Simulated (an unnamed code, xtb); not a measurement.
PBE against CAM-B3LYP for [methane]+, multiplicity 2. Each level is taken at its own relaxed geometries (xtb for GFN1-xTB, GFN2-xTB; the unnamed code for the rest; where no basis is named, def2-TZVP; DFT functionals carry a dispersion term only where D3 is named).

The structure compared is the lowest at CAM-B3LYP among those that both levels reach and that pass the checks made (modes over 15 cm⁻¹, clear bonding, no singlet with degenerate open orbitals and, where defined, T1 under 0.022 for singlets or 0.03 for open shells and <S²> within 0.1 of the pure value). Its geometry at CAM-B3LYP:

```xyz
5

C     -0.0001     0.0000     0.0001
H     -0.6674    -0.5742    -0.6912
H      0.3145     1.0480     0.2360
H     -0.6127    -0.1570     0.9236
H      0.9659    -0.3167    -0.4685
```
Charge +1, spin multiplicity 2.

```tsv
quantity	GFN1-xTB	GFN2-xTB	PBE	CAM-B3LYP	PBE − CAM-B3LYP
mean C–H bond (Å)	1.109	1.111	1.128	1.119	+0.009
highest mode (cm⁻¹)	2846	2806	2840	2887	-46
harmonic zero-point energy (kcal/mol)	23.69	23.47	22.32	22.48	-0.15
```

The ab initio and DFT runs are unrestricted. Only some starts were tried; other isomers or loose complexes may lie lower. Modes are matched by rank, not by symmetry. CCSD(T) was run as well, but none of its ends passes the checks.

CAM-B3LYP is itself an approximate functional, so these are differences between two approximations. Differences are taken before rounding.
Like structures have the same bonds, angles within 12° and torsions within 30°; open shells and d-metal species must also agree within 0.045 Å and 12 % in the top mode, and such a diatomic may not be both longer by over 0.015 Å and stiffer by over 3 % at one level, to screen out the grossest mismatches of electronic state.
GFN1-xTB, GFN2-xTB: This xTB method has no spin polarisation; the multiplicity only sets the occupations.
Bonds are judged by distance (1.2 times the sum of covalent radii, 1.32 for bridging hydrogen, 1.5 where pieces are held stiffly; atoms across a flat four-ring of two O, N, S or halogen bridges, and doubly bridged s-block atoms, are not joined).
